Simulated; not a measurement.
Program: an electronic-structure code.

input.yaml

```yaml
crystal:
  periodic: [false, false, false]
  atoms:
    - { symbol: Al, position_ang: [0.048765, 0.040237, 0.091223] }
    - { symbol: H, position_ang: [-0.046749, 0.613758, 1.60338] }
    - { symbol: H, position_ang: [1.413564, 0.26292, -0.728131] }
    - { symbol: H, position_ang: [-1.338307, -0.108527, -0.73154] }
    - { symbol: O, position_ang: [0.152346, -1.95424, 0.654973] }
    - { symbol: H, position_ang: [-0.660861, -2.39529, 0.330544] }
    - { symbol: H, position_ang: [0.102542, -1.983959, 1.633552] }
basis:
  gaussian: { orbitals: "6-31G*" }
hamiltonian:
  xc: pbe
neb:
  order_check: false
  images: 9
  f_tol: 0.05
  max_iterations: 8
  final_atoms:
    - { symbol: Al, position_ang: [0.06253337, -0.35251913, -0.97609149] }
    - { symbol: H, position_ang: [-0.09840802, -0.87847325, 3.4000466] }
    - { symbol: H, position_ang: [1.4396687, 0.32487871, -1.40680255] }
    - { symbol: H, position_ang: [-1.3821227, 0.03697873, -1.55910284] }
    - { symbol: O, position_ang: [0.19399077, -1.60210036, 0.21951349] }
    - { symbol: H, position_ang: [-0.63427324, -2.03826107, 0.49195192] }
    - { symbol: H, position_ang: [0.08991111, -1.01560463, 2.68448585] }
  initial_path: idpp
  optimiser: bfgs
```

Command:

```bash
$ dft run input.yaml --threads 1 --pin off --max-ram 2048MiB --backend cpu --events-out ev --progress --plain --runs-dir out
```

Q: What does the program answer?

A: The program refused the input.

```
Error: YAML parse error: error: line 29 column 14: unknown variant `bfgs`, expected one of quadratic_models, fire, lbfgs
  --> <input>:29:14
   |
27 |     - { symbol: H, position_ang: [0.08991111, -1.01560463, 2.68448585] }
28 |   initial_path: idpp
29 |   optimiser: bfgs
   |              ^ unknown variant `bfgs`, expected one of quadratic_models, fire, lbfgs
```

Run time: the PBE/6-31G* path search behind this (7 atoms in its input) lasted 0.02 s of wall time on one thread of Arm Neoverse V2. The host was shared, and the program was a development build.
